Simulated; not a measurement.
# C2H7Al: vertical energies of changing the electron count, by script

What does it cost to change the electron count of C2H7Al? A script is to give vertical energies of changing the electron count; the system is C2H7Al.

Computed with an electronic-structure code through its Python package. Level of theory: B3LYP/aug-cc-pVDZ.

## 1. The system

Bond lengths: C1–Al2 1.924 Å, Al2–C3 1.972 Å, C1–H4 1.052 Å, C1–H5 1.155 Å, C1–H6 1.149 Å, Al2–H7 1.614 Å, C3–H8 1.060 Å, C3–H9 1.091 Å, C3–H10 1.154 Å. Angles (14 of 15 angles, heavy atoms first): C1–Al2–C3 118.8°, C1–Al2–H7 121.1°, C3–Al2–H7 120.1°, Al2–C1–H4 111.2°, Al2–C1–H5 111.6°, Al2–C1–H6 112.4°, Al2–C3–H8 111.7°, Al2–C3–H9 112.4°, Al2–C3–H10 110.1°, H4–C1–H5 107.3°, H4–C1–H6 108.8°, H5–C1–H6 105.3°, H8–C3–H9 110.4°, H8–C3–H10 106.1°.

The script reads c2h7al.xyz:

```xyz
10

C    -1.21690    0.88080   -0.75180
Al    0.49460    0.02370   -0.55680
C     0.88250   -0.95810    1.10830
H    -2.00100    0.18240   -0.68770
H    -1.31230    1.41200   -1.77350
H    -1.38800    1.70170    0.03370
H     1.60250    0.09830   -1.72820
H     0.08790   -0.87750    1.80590
H     1.12410   -2.00660    0.92630
H     1.80970   -0.50790    1.62690
```

## 2. The code

Input file ip_c2h7al.py:

```python
"""Vertical ionisation energy and electron affinity of C2H7Al."""

import dft as az

BASIS_SET = "aug-cc-pVDZ"
FUNCTIONAL = "b3lyp"


def energy_of(molecule, charge=0, unpaired=0):
    calc = molecule.calculation().basis(gaussian=BASIS_SET).functional(FUNCTIONAL)
    if charge:
        calc = calc.charge(charge)
    if unpaired:
        calc = calc.spin("collinear", total=unpaired)
    return calc.run(threads=1).report["free_energy_ev"]

geometry = az.Crystal.molecule_from_extxyz("c2h7al.xyz")

# delta-SCF style differences, no relaxation
parent = energy_of(geometry, 0, 0)
cation = energy_of(geometry, 1, 1)
print(f"E(N)   = {parent:.5f} eV")
print(f"E(N-1) = {cation:.5f} eV  (1 unpaired)")
print(f"vertical ionisation energy {cation - parent:.3f} eV")
anion = energy_of(geometry, -1, 1)
print(f"E(N+1) = {anion:.5f} eV  (1 unpaired)")
print(f"vertical electron affinity {parent - anion:.3f} eV" + ("" if anion < parent else " (unbound in this basis)"))
print(f"fundamental gap IP - EA = {cation + anion - 2 * parent:.3f} eV")
```

## 3. Launch

Run with:

```console
$ python ip_c2h7al.py
```

Standard output:

```text
E(N)   = -8785.87763 eV
E(N-1) = -8776.05901 eV  (1 unpaired)
vertical ionisation energy 9.819 eV
E(N+1) = -8785.68161 eV  (1 unpaired)
vertical electron affinity -0.196 eV (unbound in this basis)
fundamental gap IP - EA = 10.015 eV
```

Run time: 71 s. Hardware: 1 thread of Arm Neoverse V1, shared host; peak memory 0.52 GiB.

## 4. The runs side by side

The 3 runs, in the order started:

```csv
run,system,unpaired or total moment,energy (eV),<S²>,SCF cycles,CPU time (s)
1,C2H7Al,not set,-8785.8776,0.00,17,5.2
2,"C2H7Al, charge +1",1,-8776.0590,0.76,45,26
3,"C2H7Al, charge -1",1,-8785.6816,0.75,76,40
```

Totals carry meaning only in balanced differences at one level of theory.

## 5. Summary of results

| quantity | value |
| --- | --- |
| vertical ionisation energy | 9.819 eV |
| vertical electron affinity | -0.196 eV |
| runs compared | 3 |

In words: The ionisation energy is a difference of two total energies at the neutral geometry. The added electron isn't bound in this basis, so the negative affinity reflects the basis as much as the molecule. At this unrelaxed geometry removing an electron costs 9.82 eV and an added one is unbound in this basis (by 0.20 eV). What to keep in mind:
- The geometry is a force-field or estimated start, not a minimum of this method, and the basis set is short of its limit. All parts are taken at fixed geometry, without zero-point energy. At an unrelaxed start these energies can be a whole eV from those at the minimum, and a small affinity can change sign.
- b3lyp holds the VWN-RPA fit, as in Gaussian; the form of ORCA and Turbomole is b3lyp5.
- A negative electron affinity means that the anion is unbound here; its size hangs on the basis and tends to about zero as the basis grows, and so does its part in any gap built on it.
